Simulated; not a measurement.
Input (FCI/STO-3G):

Input:
```yaml
crystal:
  periodic: [false, false, false]
  atoms:
    - {symbol: B, position_ang: [-0.12810609, -0.40560462, -0.23822049]}
    - {symbol: Cl, position_ang: [1.71467412, -0.21731930, -0.45425558]}
    - {symbol: Cl, position_ang: [-0.60316472, -0.66066942, 1.54705895]}
    - {symbol: Cl, position_ang: [-1.07383114, 0.99728420, -1.02273852]}
basis:
  gaussian:
    orbitals: STO-3G
total_charge: -1
magnetization: {spin_polarized: true, initial_magnetization: 1}
correlation: {method: fci, electrons: outside_noble_gas}
```

Output:

```
WARN dft: RAYON_NUM_THREADS=1 ignored (pool sized by the plan → 1); use --threads N
Functional definition: HF
integrals: 0.01 GiB planned
570 factors; integrals over basis functions are off by at most 3.8e-8 eV
mean field: 0.13 GiB planned
mean field evaluation 1: about -37770.9334 eV, gradient 1.5e1 eV
mean field evaluation 2: about -37771.0214 eV, gradient 1.5e1 eV
mean field evaluation 4: about -37773.7134 eV, gradient 2.2e0 eV
mean field evaluation 8: about -37773.8526 eV, gradient 2.9e-2 eV
mean field -37773.85263007 eV, -1388.1634801180 hartree, gradient 1.7e-6 eV, S^2 0.753543; 0 other end points of the search recorded, 0 dependent functions left out
mean field evaluation 16: about -37773.8332 eV, gradient 1.4e-1 eV
16 core orbitals not correlated
reference -37773.83320869 eV, -1388.1627663955 hartree; 13, 12 occupied and 3, 4 virtual orbitals, 570 factors
configuration interaction: 0.32 GiB planned
state -37775.16773292 eV, -1388.2118092563 hartree
Total energy: -37775.16773292 eV, -1388.2118092563 hartree
```
